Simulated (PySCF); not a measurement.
Isomers of C4H6O side by side.

PySCF, CAM-B3LYP/def2-SVPD, density fitting, gas phase; each molecule at its own PBE0-D3(BJ)/def2-SVP geometry, one conformer. Singlet excitations by full TDDFT with frozen cores, triplets by Tamm–Dancoff TDDFT and ionisation energies by ΔSCF, from the lowest of the holes tried. 

Torsions of the conformers computed, which needn't be the lowest (atom-mapped SMILES):
- `[CH2:1]=[C:2]([CH3:3])[CH:4]=[O:5]`: C1–C2–C4–O5 179°
- `[CH2:1]=[C:2]=[CH:3][O:4][CH3:5]`: C2–C3–O4–C5 -161°
- `[CH2:1]=[CH:2][O:3][CH:4]=[CH2:5]`: C1–C2–O3–C4 -177°, C2–O3–C4–C5 179°
- `[OH:1][CH2:2][CH:3]1[CH:4]=[CH:5]1`: O1–C2–C3–C4 89°, H–O1–C2–C3 -55°
- `[CH2:1]=[CH:2][C@@H:3]1[CH2:4][O:5]1`: C1–C2–C3–C4 -145°

Reference: `C=C(C)C=O`, with HOMO energy -9.10 eV, LUMO energy -0.65 eV, lowest singlet excitation 3.91 eV, lowest triplet excitation 3.37 eV, mean polarisability 54.1 au, dipole moment 3.07 D and vertical ionisation energy 9.98 eV.

Changes against it:

```csv
molecule,Δ electronic energy (kcal/mol),Δ HOMO energy (eV),Δ LUMO energy (eV),Δ lowest singlet excitation (eV),Δ lowest triplet excitation (eV),Δ mean polarisability (au),Δ dipole moment (D),Δ vertical ionisation energy (eV)
O=C1CCC1,+1.0,+0.41,+1.09,+0.42,+0.42,-5.3,+0.13,-0.33
OCC1C=C1,+48.9,+0.43,+1.41,+2.21,+0.69,-3.9,-0.75,-0.35
C=C[C@@H]1CO1,+28.0,+0.27,+1.54,+3.01,+0.85,-1.2,-1.15,-0.22
```

Rows whose labels were lost:

```json
{"row": "P", "Δ electronic energy (kcal/mol)": "+21.6", "Δ HOMO energy (eV)": "+1.34", "Δ LUMO energy (eV)": "+1.95", "Δ lowest singlet excitation (eV)": "+2.43", "Δ lowest triplet excitation (eV)": "+0.66", "Δ mean polarisability (au)": "+5.5", "Δ dipole moment (D)": "-1.84", "Δ vertical ionisation energy (eV)": "-1.38"}
{"row": "Q", "Δ electronic energy (kcal/mol)": "+40.1", "Δ HOMO energy (eV)": "+1.29", "Δ LUMO energy (eV)": "+1.58", "Δ lowest singlet excitation (eV)": "+0.79", "Δ lowest triplet excitation (eV)": "+0.83", "Δ mean polarisability (au)": "+5.9", "Δ dipole moment (D)": "-1.63", "Δ vertical ionisation energy (eV)": "-1.34"}
```

**Question.** Which row belongs to which of `C=C=COC` and `C=COC=C`?

**Answer.** P = `C=COC=C` and Q = `C=C=COC`. P and Q are told apart most clearly by the electronic energy (+21.6 against +40.1 kcal/mol).

**Question.** Which row has the smallest HOMO–LUMO gap and which the largest, and does the HOMO or the LUMO shift more there?

**Answer.** Smallest, counted from the reference: Q, +0.29 eV (HOMO +1.29, LUMO +1.58), the larger shift being that of the LUMO. Largest: `C=C[C@@H]1CO1`, +1.27 eV (HOMO +0.27, LUMO +1.54), the larger shift being that of the LUMO. The gap of the reference itself lies below all of them.

Timing: 6 timed runs behind this (TDDFT CAM-B3LYP/def2-SVPD; inputs of 11 atoms) took 24 to 87 s of wall time each (median 38 s), on one thread of various Arm Neoverse and Intel Xeon processors (where recorded). Some hosts were shared with other jobs, which can slow a run.
